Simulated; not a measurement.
This script drives the program through its Python package.

Script `freq_c2h5nos.py`:
```python
"""Harmonic frequencies of C2H5NOS at its relaxed geometry."""

import logging
import sys
import warnings

import dft as az
import numpy as np

logging.basicConfig(stream=sys.stdout, format="%(levelname)s %(message)s")
log = logging.getLogger("run")
log.setLevel(logging.INFO)


def main() -> None:
    warnings.simplefilter("ignore", az.DeckWarning)

    geometry_ang = [
        ("N", [-1.2086, -0.0703, 0.3605]),
        ("C", [0.0958, -0.4232, -0.0282]),
        ("S", [1.0789, -0.5195, 1.4474]),
        ("C", [0.7866, 0.604, -0.9912]),
        ("O", [0.0822, 1.493, -1.5466]),
        ("H", [-1.186, 0.8851, 0.8362]),
        ("H", [-1.7297, 0.2155, -0.5086]),
        ("H", [0.1206, -1.3773, -0.531]),
        ("H", [0.2644, -1.2918, 2.1759]),
        ("H", [1.7789, 0.4334, -1.2114]),
    ]
    c2h5nos = az.Crystal.molecule()
    for symbol, xyz in geometry_ang:
        c2h5nos = c2h5nos.atom(symbol, xyz)

    job = (
        c2h5nos.calculation()
        .basis(gaussian="def2-SVP")
        .functional("pbe", dispersion="d4")
    )
    symbols = [site.symbol for site in c2h5nos.cartesian_sites]
    start = np.array([site.position_ang for site in c2h5nos.cartesian_sites], dtype=float)
    rep = job.relax(force_tolerance=0.003).run(threads=1, pin="off").report
    end = np.array(rep["positions_ang"])

    log.info("bond        before    after (A)")
    for i, j in [(0, 1), (0, 5), (0, 6), (1, 2), (1, 3), (1, 7), (2, 8), (3, 4), (3, 9)]:
        d0, d1 = (np.linalg.norm(xyz[i] - xyz[j]) for xyz in (start, end))
        print(f"{symbols[i]}{i}-{symbols[j]}{j}".ljust(10), f"{d0:8.4f} {d1:8.4f}")
    for i, j, k in [(1, 0, 5), (1, 0, 6), (5, 0, 6), (0, 1, 2), (0, 1, 3), (0, 1, 7), (2, 1, 3), (2, 1, 7)]:
        u, v = end[i] - end[j], end[k] - end[j]
        log.info(f"angle {symbols[i]}{i}-{symbols[j]}{j}-{symbols[k]}{k}: {np.degrees(np.arccos(np.clip(u @ v / np.linalg.norm(u) / np.linalg.norm(v), -1, 1))):.2f} deg")

    # same settings at the minimum
    minimum = az.Crystal.molecule()
    for symbol, xyz in zip(symbols, end):
        minimum = minimum.atom(symbol, xyz.tolist())
    vibrating = (
        minimum.calculation()
        .basis(gaussian="def2-SVP")
        .functional("pbe", dispersion="d4")
        .phonons(temperatures=(100, 500, 100))
    )
    vib = vibrating.run(threads=1, pin="off").report["vibrations"]
    sums = vib["harmonic_sums"]
    modes = [m["omega_inv_cm"] for m in sums["modes_at_gamma"] if m["rigid_motion"] == "no"]
    print("frequencies (1/cm):", " ".join(f"{w:.0f}" for w in modes))
    print("imaginary modes:", sum(w < 0 for w in modes), " zero-point energy:", round(sums["zero_point_energy_ev"], 4), "eV")
    log.info("T (K)   F_vib (eV)   S_vib (meV/K)   C_vib (meV/K)")
    for row in zip(sums["temperatures_k"], sums["vibrational_free_energy_ev"], vib["entropy_ev_per_k"], vib["heat_capacity_ev_per_k"]):
        log.info(f"{row[0]:6.1f} {row[1]:11.4f} {1000 * row[2]:13.4f} {1000 * row[3]:15.4f}")


if __name__ == "__main__":
    main()
```

It is started by `python freq_c2h5nos.py`. How long does it take on 1 thread of Intel(R) Xeon(R) Platinum 8488C (Sapphire Rapids) (shared host), and how much memory does it need?

It took about 2.4 min, with a peak of 0.23 GiB, for 2 runs of the engine.

`python freq_c2h5nos.py` gives:
```text
INFO bond        before    after (A)
N0-C1        1.4061   1.4359
N0-H5        1.0675   1.0303
N0-H6        1.0529   1.0294
C1-S2        1.7757   1.8645
C1-C3        1.5683   1.5326
C1-H7        1.0788   1.1140
S2-H8        1.3381   1.3613
C3-O4        1.2629   1.2134
C3-H9        1.0307   1.1316
INFO angle C1-N0-H5: 108.67 deg
INFO angle C1-N0-H6: 109.30 deg
INFO angle H5-N0-H6: 105.88 deg
INFO angle N0-C1-S2: 112.71 deg
INFO angle N0-C1-C3: 115.69 deg
INFO angle N0-C1-H7: 110.13 deg
INFO angle S2-C1-C3: 104.74 deg
INFO angle S2-C1-H7: 106.29 deg
frequencies (1/cm): 73 136 159 263 299 391 579 709 777 826 904 999 1084 1130 1213 1335 1340 1576 1789 2624 2811 2969 3392 3475
imaginary modes: 0  zero-point energy: 1.9127 eV
INFO T (K)   F_vib (eV)   S_vib (meV/K)   C_vib (meV/K)
INFO  100.0      1.9064        0.1768          0.2623
INFO  200.0      1.8759        0.4289          0.4823
INFO  300.0      1.8212        0.6639          0.6904
INFO  400.0      1.7434        0.8895          0.8824
INFO  500.0      1.6436        1.1043          1.0439
```

The frequencies are harmonic and unscaled, in a modest basis. The result belongs to the one conformer reached from this start, and soft torsions count as harmonic oscillators.

(Lines on the test bed's own set-up are left out of the output.)
